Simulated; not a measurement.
One start relaxed at several levels (unnamed code in def2-TZVP; correlated levels with the program's default frozen cores; PBE unrestricted, r2SCAN unrestricted, B3LYP (VWN5) unrestricted, PBE0 unrestricted, CCSD(T) unrestricted): BH3, multiplicity 1.

```xyz
4

B     -0.0067     0.0112    -0.0175
H     -1.1405    -0.1108    -0.2383
H      0.4274    -0.5526     0.9357
H      0.7198     0.6522    -0.6798
```
Charge 0, spin multiplicity 1.

CCSD(T) started from a stationary point reached with PBE0/def2-TZVP. Bonds are judged by distance (1.2 times the sum of covalent radii, 1.32 for bridging hydrogen, 1.5 where pieces are held stiffly; atoms across a flat four-ring of two O, N, S or halogen bridges, and doubly bridged s-block atoms, are not joined).

| level | first stationary point | lowering from it (kcal/mol) | final structure | point group | B–H bonds (Å) | lowest mode (cm⁻¹) | rough cost (core-s, shared machine) |
|---|---|---|---|---|---|---|---|
| PBE | minimum | 0.0 | same bonds, trigonal planar | D3h | 1.200 | 1123 | 9 |
| r2SCAN | minimum | 0.0 | same bonds, trigonal planar | D3h | 1.192 | 1155 | 10 |
| B3LYP (VWN5) | minimum | 0.0 | same bonds, trigonal planar | D3h | 1.190 | 1162 | 10 |
| PBE0 | minimum | 0.0 | same bonds, trigonal planar | D3h | 1.194 | 1147 | 9 |
| CCSD(T) | minimum | 0.0 | same bonds, trigonal planar | D3h | 1.193 | 1162 | 30 (from a pre-relaxed start) |

No other multiplicity that converged ends lower.
PBE, r2SCAN, B3LYP (VWN5), PBE0: At the end point <S²> = 0.00.
CCSD(T): At the end point <S²> of the reference = 0.00.
